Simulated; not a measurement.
in.yaml

```yaml
crystal:
  periodic: [false, false, false]
  atoms:
    - {symbol: Ge, position_ang: [-0.000001, -0.318403, 2.736058]}
    - {symbol: Si, position_ang: [0.000005, -0.293052, 0.441608]}
    - {symbol: P, position_ang: [-0.000002, -0.410479, -1.633446]}
    - {symbol: H, position_ang: [-0.000003, 1.021934, -1.544221]}
basis:
  gaussian: {orbitals: cc-pVDZ}
correlation: {method: fic_mrcisd_q, electrons: outside_noble_gas, active_space: {window: {electrons: 4, orbitals: 4}}}
scf: {lower_state_search: off}
magnetization: {spin_polarized: true, initial_magnetization: 2}
```

```sh
$ dft run in.yaml --threads 1 --pin off --events-out ev --progress --plain --max-ram 2393MiB
```

(1) One thing in this input was set wrong on purpose, beside settings that are merely unusual. What is the gravest fault, and what does the program do?

Answers

(1) Active space on unrestricted orbitals. How the run ends: refused.
```
Error: invalid value for `correlation.active_space`: it starts from restricted Hartree–Fock orbitals; set hamiltonian.xc: hf without magnetization.spin_polarized
```

Cost: the calculation behind this (4 atoms in its input) lasted 0.06 s of wall time on one thread of Intel Xeon at 2.5 GHz. The host was shared with other jobs. The program was a development build.
